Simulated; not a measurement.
Pulling on the C1–H3 bond in C2H2 (SMILES C#C) (multiplicity 1 held, fragments rigid). Energies count from the point at 1.063 Å.
Geometry at that point (charge 0, multiplicity 1):
```csv
atom,x (Å),y (Å),z (Å)
C,0.0000,0.0000,-0.5984
C,0.0000,0.0000,0.5984
H,0.0000,0.0000,-1.6611
H,0.0000,0.0000,1.6611
```

Signs of static correlation in cc-pVTZ, from runs.

```csv
R (Å),T1 of restricted CCSD,⟨S²⟩ of UHF,largest double amplitude of restricted CCSD
0.850,0.013,0.000,0.084
0.956,0.013,0.000,0.083
1.063,0.013,0.000,0.083
1.169,0.013,0.000,0.082
1.275,0.013,0.000,0.082
1.435,0.013,0.000,0.081
1.594,0.014,0.054,0.109
1.860,0.017,[?],0.194
2.125,0.023,1.113,0.295
2.444,0.035,1.261,0.433
2.869,[?],1.324,0.617
3.401,0.068,1.342,0.787
```

Complete the blanks.


- 1.860, ⟨S²⟩ of UHF: 0.801
- 2.869, T1 of restricted CCSD: 0.052

Doubts at one or more of the structures used: a restricted determinant that unrestricted orbitals would lower (R-CCSD(T)/cc-pVTZ); other coupled-cluster roots lie near (R-CCSD(T)/cc-pVTZ); T1 above 0.05 (R-CCSD(T)/cc-pVTZ, U-CCSD(T)/cc-pVTZ); a spin-contaminated determinant (U-CCSD(T)/cc-pVTZ); the program's own flag: large difference (U-CCSD(T)/cc-pVTZ).
